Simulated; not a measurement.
System: trichloro(fluoro)methane, CCl3F, charge 0, multiplicity 1. 
Geometry from a B3LYP-D3(BJ)/def2-TZVP optimisation:
```xyz
5

F      0.0593    -0.2557     1.5697
C      0.0093    -0.0403     0.2474
Cl     1.5264    -0.6185    -0.4731
Cl    -1.3746    -0.9350    -0.4150
Cl    -0.1864     1.7031    -0.0302
```


Quantity: enthalpy of formation at 298 K (from the atomisation energy, B3LYP-D3(BJ)/def2-TZVP harmonic zero-point and thermal terms from the program, and the atoms' enthalpies of formation in the G2/97 table; no spin-orbit terms, and no core term in the frozen-core levels), in kcal/mol. Correlated levels leave the core frozen unless marked. Open shells are spin-unrestricted. No spin-orbit coupling. No relativistic terms. The coupled-cluster limit lacks core correlation, which all-electron functionals hold. CBS(X,Y): correlation extrapolated as X^-3; Hartree-Fock from the larger set (for Q and 5 zeta extrapolated as (X+1)exp(-9√X)).

```
level              program  enthalpy of formation at 298 K (kcal/mol)
-----------------  -------  -----------------------------------------
r2SCAN/def2-TZVPD  unnamed                                      -77.3
```

Q: What does CCSD(T)/CBS(cc-pV(Q+d)Z,cc-pV(5+d)Z) give?

A: -71.8 kcal/mol
